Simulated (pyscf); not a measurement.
O=NbH(OH)–OH + silanol (HO–SiH₃) -> O=Nb(OH)(OH)–O–SiH₃ + hydrogen (H₂), a multi-bond step (singlet surface; H–Nb, H–O, H–Si broken, Nb–O, H–H, H–Si formed). Optimised with ωB97X-D3(BJ)/def2-SVP in PySCF. Energies in kJ/mol from the separated reactants.

Small-basis levels: PySCF, no dispersion term, spherical d functions. Cost: rough CPU time at the saddle relative to B3LYP/6-31G*+LANL2DZ, from one job on a shared machine.

```json
[
 {"level": "HF/6-31G*+LANL2DZ", "barrier": "192.0", "reaction energy": "-147.2", "cost": "0.1"},
 {"level": "SVWN5/6-31G*+LANL2DZ", "barrier": "-2.9", "reaction energy": "-157.2", "cost": "1"},
 {"level": "BP86/6-31G*+LANL2DZ", "barrier": "70.6", "reaction energy": "-152.3", "cost": "2"},
 {"level": "B3LYP/LANL2DZ", "barrier": "118.6", "reaction energy": "-171.4", "cost": "0.7"},
 {"level": "M06-2X/6-31G*+LANL2DZ", "barrier": "89.1", "reaction energy": "-152.3", "cost": "3"},
 {"level": "PBE/def2-SVP", "barrier": "(withheld)", "reaction energy": "-152.3", "cost": "2"},
 {"level": "B3LYP/def2-SVP", "barrier": "(withheld)", "reaction energy": "-151.9", "cost": "1"},
 {"level": "ωB97M-D3(BJ)/def2-TZVP", "barrier": "(withheld)", "reaction energy": "-138.8", "cost": "–"}
]
```

Question: Fill in the missing entries.

Answer: 
- PBE/def2-SVP, barrier: 36.0
- B3LYP/def2-SVP, barrier: 81.3
- ωB97M-D3(BJ)/def2-TZVP, barrier: 87.3

Against the last row the barrier runs from -90.3 (SVWN5/6-31G*+LANL2DZ) to +104.6 kJ/mol (HF/6-31G*+LANL2DZ). At SVWN5/6-31G*+LANL2DZ this geometry lies under one side, so the entry may be no barrier of that level: it is a single point on another level's saddle. ωB97M-D3(BJ)/def2-TZVP has limits of its own. On the reactant side the descent ends in an adduct with a Nb–O contact, 58.5 kJ/mol under the separated species and 124.0 kJ/mol under the saddle at ωB97X-D3(BJ)/def2-TZVP. What is counted as formed (Nb–O) is already present as a longer contact in the reactant adduct; forming that adduct is a step of its own. At the saddle there is also a short Nb–Si contact that neither side keeps. At ωB97X-D3(BJ)/def2-TZVP the barrier from the zero used here is 65.6 kJ/mol. This is the saddle that the search found; another between the same sides may lie lower. In the def2 sets elements past Kr carry core potentials, without spin-orbit coupling.
